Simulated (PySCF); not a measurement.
Lewis adducts of In(Cl)3. Gas-phase values, no solvent. One relaxed conformer stands for each flexible species; it need not be the lowest. Strings in code marks are SMILES.

Computed with PBE-D3(BJ)/def2-TZVP // B3LYP-D3(BJ)/def2-SVP (PySCF 2.14.0). All candidates: neutral, multiplicity 1. Excitations are Tamm–Dancoff values on a coarser integration grid. The basis has no diffuse functions, so Rydberg states are missing or too high.

- T1 excitation (TDA) = 5.00 eV
- dipole moment = 0.34 D
- HOMO–LUMO gap = 5.10 eV

### Question
Name which member has these values.
A) `c1ccncc1`
B) [In(Cl)3(N(CH3)3)]
C) `CN(C)C`
D) [In(Cl)3(CH3CN)]

### Answer
C, `CN(C)C`. The others give `c1ccncc1`: 3.72 eV, 2.16 D, 4.04 eV; [In(Cl)3(CH3CN)]: 4.22 eV, 9.12 D, 4.37 eV; [In(Cl)3(N(CH3)3)]: 4.31 eV, 6.02 D, 4.44 eV
